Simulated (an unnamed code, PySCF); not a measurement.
Molecule: C₅H₁₁S (charge 0, doublet). It need not be the lowest isomer of its formula. 
Structure (B3LYP-D3(BJ)/def2-TZVP (unnamed code) minimum search):
```
C
H 1 1.0960
H 1 1.0960 2 106.04
C 1 1.5269 2 109.23 3 -117.59
H 4 1.0947 1 109.12 2 -64.46
H 4 1.0947 5 106.10 1 117.45
C 4 1.5258 5 109.61 6 118.27
H 7 1.0914 4 111.47 5 -58.03
H 7 1.0927 8 107.74 4 122.11
H 7 1.0927 8 107.74 9 115.78
C 1 1.5273 2 109.45 3 117.96
H 11 1.0933 1 109.90 2 -179.61
H 11 1.0933 12 106.26 1 118.85
C 11 1.5236 12 109.04 13 117.39
H 14 1.0961 11 111.25 12 63.80
H 14 1.0961 15 105.06 11 -120.49
S 14 1.8015 15 106.38 16 -112.55
```
Charge 0, spin multiplicity 2.


Property: enthalpy of formation at 298 K (from the atomisation energy, B3LYP-D3(BJ)/def2-TZVP harmonic zero-point and thermal terms from PySCF, and the atoms' enthalpies of formation in the G2/97 table; no spin-orbit terms, and no core term in the frozen-core levels), in kcal/mol. Valence correlation only, unless marked. Open shells are spin-unrestricted. Spin-orbit coupling is left out. No relativistic terms. The coupled-cluster limit lacks core correlation, which all-electron functionals hold. CBS marks a two-point X^-3 extrapolation of the correlation energy; Hartree-Fock from the larger set. [CCSD(T)-MP2]/basis is that difference in the basis named.

```csv
level,program,enthalpy of formation at 298 K (kcal/mol),minus last row
HF/6-31G*,unnamed code,389.7,380.5
PBE-D3(BJ)/def2-TZVPD,unnamed code + dftd3,-21.2,-30.4
PBE-D4/def2-TZVPD,unnamed code + dftd4,-20.3,-29.5
revPBE-D4/def2-TZVPD,unnamed code + dftd4,12.1,2.9
B97M-V/def2-TZVPD,unnamed code,7.4,-1.8
r2SCANh-D4/def2-TZVPD,unnamed code + dftd4,9.8,0.6
LC-wPBE-D3(BJ)/def2-TZVPD,unnamed code + dftd3,2.7,-6.5
B2GP-PLYP/def2-TZVPD,unnamed code,31.9,22.7
MP2/6-31G,unnamed code,217.5,208.3
MP2/cc-pV(T+d)Z,unnamed code,30.9,21.7
CCSD/6-31G*,unnamed code,149.6,140.4
CCSD/cc-pV(D+d)Z,unnamed code,126.6,117.4
CCSD(T)/cc-pV(D+d)Z,unnamed code,113.2,104.0
CCSD(T)/cc-pwCVTZ,unnamed code,42.8,33.6
"RI-MP2/CBS(cc-pV(T+d)Z,cc-pV(Q+d)Z)+[CCSD(T)-MP2]/cc-pV(T+d)Z",unnamed code,9.2,0.0
```
